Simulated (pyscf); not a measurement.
Optimised with ωB97X-D3(BJ)/def2-SVP in PySCF.

Q: Estimate the classical barrier height and the reaction energy of `[PH3]` + `[BH]` [singlet] → `[BH]=[PH]` + `[H][H]` at ωB97M-D3(BJ)/def2-TZVP. The step runs on the singlet surface, breaks H–P, H–P and forms B–P, H–H; take the separated reactants as zero.

A: ΔE‡ = 89.4 kJ/mol, ΔE = -231.6 kJ/mol. The product `[BH]=[PH]` relaxes to a bridged form, with one hydrogen shared about equally between B and P, and ΔE refers to that form. Zero-point energy shifts the barrier by +3.5 kJ/mol. The saddle is a concerted loss of H₂ from phosphorus, with an imaginary mode of 1610i cm⁻¹. On the reactant side the descent ends in an adduct with a B–P contact, 85.1 kJ/mol under the separated species and 169.0 kJ/mol under the saddle at ωB97X-D3(BJ)/def2-TZVP. What is counted as formed (B–P) is already present as a longer contact in the reactant adduct; forming that adduct is a step of its own. The same reactants have a lower exit, to H₂B–PH₂ (barrier -30.6 kJ/mol at ωB97M-D3(BJ)/def2-TZVP, against +89.4 kJ/mol here). This is the saddle that the search found; another between the same sides may lie lower.
